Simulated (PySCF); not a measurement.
Donors bound to In(H)3. Isolated molecules, 0 K electronic values unless said otherwise. One relaxed conformer stands for each flexible species; it need not be the lowest. Strings in code marks are SMILES.

These are PBE0-D4/def2-TZVP // PBE0-D4/def2-SVP (PySCF) values and carry that method's errors. All candidates: neutral, multiplicity 1. Excitations are Tamm–Dancoff values on a coarser integration grid. The basis has no diffuse functions, so Rydberg states are missing or too high.

- S1 excitation (TDA): 7.40 eV
- T1 excitation (TDA): 7.09 eV
- HOMO–LUMO gap: 8.81 eV

Task: Name which member has these values.
A) `CO`
B) `CSC`
C) [In(H)3(pyridine)]
D) `COC`

Result: D, `COC`. The others give `CSC`: 5.52 eV, 4.93 eV, 7.24 eV; [In(H)3(pyridine)]: 4.40 eV, 4.13 eV, 5.24 eV; `CO`: 7.21 eV, 6.79 eV, 8.98 eV
